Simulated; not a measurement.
## Relaxing Ca₅Mg

Level of theory: DFT PBE, scalar-relativistic, plane waves, PAW. Cutoff 420 eV, Γ-centred k mesh, Gaussian smearing, no spin polarisation in the final step.

The start puts Ca₅Mg on the CaCu5 structure type (P6/mmm, No. 191), with Mg in place of Ca, Ca in place of Cu, at a guessed volume.

```
Ca Mg
1.0
     7.04499    0.00000    0.00000
    -3.52249    6.10114    0.00000
     0.00000    0.00000    5.65818
Ca Mg
5 1
Direct
  0.33333 0.66667 0.00000
  0.66667 0.33333 0.00000
  0.50000 0.00000 0.50000
  0.50000 0.50000 0.50000
  0.00000 0.50000 0.50000
  0.00000 0.00000 0.00000
```

Cell and atoms relax at zero pressure; the relaxation can't lower the symmetry of the start.

Energies over the elements count from the elements' standard structures at the same level, with no empirical corrections.

(1) Describe the relaxed structure.

(2) What are its volume, energy, density and gap?

## Answers

(1) It keeps P6/mmm (No. 191). The result has the CaCu5 structure. Conventional cell: a = 6.986 Å, c = 6.362 Å. Around Ca on Wyckoff site c (2 atoms of the primitive cell) lie 6 Ca at 3.77 Å, 3 Ca at 4.03 Å and 3 Mg at 4.03 Å; Ca on Wyckoff site g (3 atoms of the primitive cell) has 4 Ca at 3.49 Å and 4 Ca at 3.77 Å; around Mg lie 6 Ca at 4.03 Å.

```xyz
6
Lattice="6.9856 0.0000 0.0000 -3.4928 6.0497 0.0000 0.0000 0.0000 6.3617" Properties=species:S:1:pos:R:3 pbc="T T T"
Ca    0.0000    4.0331    0.0000
Ca    3.4928    2.0166    0.0000
Ca    3.4928    0.0000    3.1808
Ca    1.7464    3.0249    3.1808
Ca   -1.7464    3.0249    3.1808
Mg    0.0000    0.0000    0.0000
```

(2) The volume per atom is 44.81 Å³. The density is 1.39 g/cm³. The energy over the elements is 0.32 eV/atom and the gap on the 6×6×6 mesh is 0 eV (a metal).

The final run used a 6×6×6 mesh on its 6-atom cell and 0.10 eV smearing. The k mesh leaves about 4 meV/atom of noise in metals. A structure relaxed within its symmetry needn't be a true minimum.

Cost: 3 runs of about 4.4 core-minutes in all, on AMD EPYC (Zen 3) (shared hosts).